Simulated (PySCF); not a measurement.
C₅H₆O.
Numbering: `[CH3:1][C:2]1=[CH:3][CH2:4][C:5]1=[O:6]` (hydrogens: H7, H8, H9 on C1; H10 on C3; H11, H12 on C4)

The closed-shell ground state was solved at several levels (PySCF, density fitting, gas phase, non-relativistic). Geometry: PBE0-D3(BJ)/def2-SVP; no solvent, vibrations or thermal averaging.

```csv
level,basis functions,HOMO (eV),LUMO (eV),gap (eV),dipole (D)
PBE0/def2-TZVP,222,-7.18,-1.30,5.88,3.34
PBE0/6-31G*,96,-6.90,-0.93,5.97,3.13
PBE0/cc-pVDZ,114,-6.96,-1.05,5.91,2.99
PBE0/STO-3G,36,-4.27,1.82,6.09,1.89
PBE0/aug-cc-pVDZ,192,-7.19,-1.35,5.84,3.42
```

(1) What might PBE0/6-31G (66 basis functions) give for the same quantities?

(2) Over all these levels, which gives the widest orbital gap and which the narrowest?

(3) How much does the basis alone move the frontier levels among the 6 PBE0 rows (the withheld one included)?

(4) How far do the dipole and the HOMO energy spread over the levels?

Results:

(1) HOMO -7.03 eV, LUMO -1.07 eV, gap 5.96 eV, dipole 3.31 D.

(2) PBE0/STO-3G has the widest, 6.09 eV, and PBE0/aug-cc-pVDZ the narrowest, 5.84 eV. From the narrowest to the widest the HOMO moves by +2.92 eV and the LUMO by +3.17 eV.

(3) The HOMO by 2.92 eV and the LUMO by 3.17 eV. By rising basis size (HOMO, LUMO in eV): STO-3G -4.27, 1.82; 6-31G -7.03, -1.07; 6-31G* -6.90, -0.93; cc-pVDZ -6.96, -1.05; aug-cc-pVDZ -7.19, -1.35; def2-TZVP -7.18, -1.30.

(4) The dipole runs from 1.89 to 3.42 D (mean 3.01 D) and the HOMO from -7.19 to -4.27 eV.

Wall time of the runs with 12 atoms in the input: PBE0/STO-3G NMR shielding, 2.6 s; PBE0/6-31G NMR shielding, 4.9 s; PBE0/6-31G* NMR shielding, 6.9 s; PBE0/cc-pVDZ NMR shielding, 8.9 s; PBE0/aug-cc-pVDZ NMR shielding, 19 s; PBE0/def2-TZVP NMR shielding, 22 s. They ran on one thread (processor not recorded). Each time covers all that its run computed.
